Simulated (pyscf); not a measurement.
# Elimination: :HSi–PH₂ [singlet] -> :Si=PH [singlet] + H₂

Gas phase, singlet surface, charge 0. Bonds broken: P1–H3, Si2–H5. Bonds formed: H3–H5. Optimised with ωB97X-D3(BJ)/def2-SVP in PySCF.

Transition state (Å):

```xyz
5

P     -1.1909    -0.2356    -0.9603
Si    -1.2054     0.0117     1.1840
H     -0.7864    -1.4070     0.3595
H     -2.4121     0.4861    -1.1479
H     -0.1000    -1.2037     1.1581
```

One imaginary mode, 1352i cm⁻¹; descent along it reached the two sides named.

```json
[
 {"bond": "P1–H3", "change": "breaks", "reactant side (Å)": "1.416", "saddle": "1.810", "product side": "3.5"},
 {"bond": "Si2–H5", "change": "breaks", "reactant side (Å)": "1.526", "saddle": "1.643", "product side": "3.0"},
 {"bond": "H3–H5", "change": "forms", "reactant side (Å)": "2.9", "saddle": "1.072", "product side": "0.761"}
]
```

Electronic energies relative to the reactant's lowest minimum found (kcal/mol):

```csv
level,barrier,reaction energy,reverse barrier
ωB97X-D3(BJ)/def2-TZVP,37.5,+20.1,17.3
PBE/def2-TZVP,27.6,+16.6,11.0
r²SCAN/def2-TZVP,30.3,+17.7,12.6
B3LYP-D3(BJ)/def2-TZVP,34.4,+18.3,16.2
PBE0-D3(BJ)/def2-TZVP,31.7,+19.6,12.1
M06-2X/def2-TZVP,33.6,+14.8,18.9
ωB97M-D3(BJ)/def2-TZVP,34.7,+16.8,17.9
HF/def2-TZVP,51.3,+22.6,28.7
```

With ωB97M-D3(BJ)/def2-TZVP energies and thermal terms (ideal gas, 1 atm, RRHO with modes under 100 cm⁻¹ raised to 100, one conformer, R ln 2 for chiral ones without a mode under 150 cm⁻¹), in kcal/mol:

```csv
T (K),ΔH‡,ΔG‡,ΔH,ΔG
298,32.7,33.4,+14.2,+6.8
600,32.1,34.3,+14.5,-0.9
900,31.7,35.6,+14.2,-8.5
1200,31.2,36.9,+13.7,-16.0
```

At the saddle there is also a short H3–Si2 contact that neither side keeps. In the product :Si=PH, the remaining hydrogen sits on P but leans far over towards Si, so that it partly bridges the Si–P bond. The same reactants have a lower exit, to H₂Si=PH (barrier +25.2 kcal/mol at ωB97M-D3(BJ)/def2-TZVP, against +34.7 kcal/mol here). :HSi–PH₂ [singlet] lies 11.4 kcal/mol over its isomer H₂Si=PH (electronic energy, ωB97M-D3(BJ)/def2-TZVP). This is the saddle that the search found; another between the same sides may lie lower.
